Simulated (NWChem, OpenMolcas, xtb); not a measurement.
# C2HF3 (trifluoroethylene): the dipole moment, rung by rung

The species is C2HF3 (6 atoms), meant as a singlet with charge 0. SMILES: `FC=C(F)F`. Geometry: relaxed at PBE0-D4/def2-TZVP.

Each level gives the dipole moment (D). The values are calculated.

| level | kind | program | value (D) | CPU time |
| --- | --- | --- | --- | --- |
| GFN2-xTB | semi-empirical | xtb | 1.82 | — |
| HF/def2-SVPD | Hartree–Fock | NWChem | 1.50 | 22 s |
| SVWN5/def2-SVPD | LDA | OpenMolcas | 1.21 | — |
| BLYP/def2-SVPD | GGA | OpenMolcas | 1.19 | — |
| r2SCAN/def2-SVPD | meta-GGA | OpenMolcas | 1.20 | — |
| M06-2X/def2-SVPD | hybrid meta-GGA | NWChem | 1.36 | 25 s |
| CAM-B3LYP/def2-SVPD | range-separated hybrid | NWChem | 1.34 | 1.9 min |

The values span 1.19 to 1.82 D. Times are those of the runs behind each value, whatever else they computed, on shared processors of several kinds: orders of magnitude only.

Hardware for the timed runs behind this: one thread of various AMD EPYC, Arm Neoverse and Intel Xeon processors. The hosts were shared with other jobs.
